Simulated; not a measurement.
## Structure relaxation of ZnF3

All numbers below come from DFT PBE, scalar-relativistic, plane waves, PAW. Cutoff 420 eV, Γ-centred k mesh, Gaussian smearing, collinear spin, first started from parallel moments.

ZnF3 was placed on the anti-Na3As structure type (P6_3/mmc, No. 194), with Zn in place of As, F in place of Na, at a guessed volume.

```xyz
8
Lattice="4.1256 0.0000 0.0000 -2.0628 3.5729 0.0000 0.0000 0.0000 7.2075" Properties=species:S:1:pos:R:3 pbc="T T T"
Zn    0.0000    2.3819    1.8019
Zn    2.0628    1.1910    5.4056
F     0.0000    0.0000    1.8019
F     0.0000    0.0000    5.4056
F     0.0000    2.3819    4.2041
F     2.0628    1.1910    0.6004
F     0.0000    2.3819    6.6071
F     2.0628    1.1910    3.0034
```

Cell and atoms relax at zero pressure; the relaxation can't lower the symmetry of the start. After a coarse first stage the cell is made exact in the group found at 0.06 Å.

Energies over the elements count from the elements' standard structures at the same level (F₂ as a molecule), with no empirical corrections.

(1) What does it relax into?

(2) What are its volume, energy, gap and moment?

Answers

(1) It keeps P6_3/mmc (No. 194), but not the shape of the type it started on. Conventional cell: a = 3.763 Å, c = 8.082 Å. Zn is coordinated by 2 F at 1.94 Å and 3 F at 2.17 Å; F on Wyckoff site b (2 atoms of the primitive cell) is coordinated by 3 Zn at 2.17 Å; F on Wyckoff site f (4 atoms of the primitive cell) has 1 Zn at 1.94 Å and 3 F at 2.18 Å.

```cif
data_structure
_symmetry_space_group_name_H-M 'P6_3/mmc'
_symmetry_Int_Tables_number 194
_cell_length_a 3.7630
_cell_length_b 3.7630
_cell_length_c 8.0821
_cell_angle_alpha 90.000
_cell_angle_beta 90.000
_cell_angle_gamma 120.000
_cell_volume 99.11
loop_
_atom_site_label
_atom_site_type_symbol
_atom_site_symmetry_multiplicity
_atom_site_Wyckoff_symbol
_atom_site_fract_x
_atom_site_fract_y
_atom_site_fract_z
_atom_site_occupancy
Zn1 Zn 2 c 0.33333 0.66667 0.25000 1
F1 F 2 b 0.00000 0.00000 0.25000 1
F2 F 4 f 0.33333 0.66667 0.48997 1
```

(2) The volume per atom is 12.4 Å³. The density is 4.1 g/cm³, the energy over the elements is -1.41 eV/atom and the gap on the 12×12×6 mesh is 0 eV (a metal). The net moment per atom is 0.25 μB and the largest site moment is 0.48 μB.

The final run used a 12×12×6 mesh on its 8-atom cell and 0.10 eV smearing. The k mesh leaves about 4 meV/atom of noise in metals. No dispersion correction is applied, so the spacing between layers, chains or molecules is poorly fixed, and with it the volume and density. Symmetry constrained the relaxation, so the result can be a saddle point.

Cost: 3 runs of about 8.6 core-minutes in all, on Arm Neoverse V2 (shared hosts).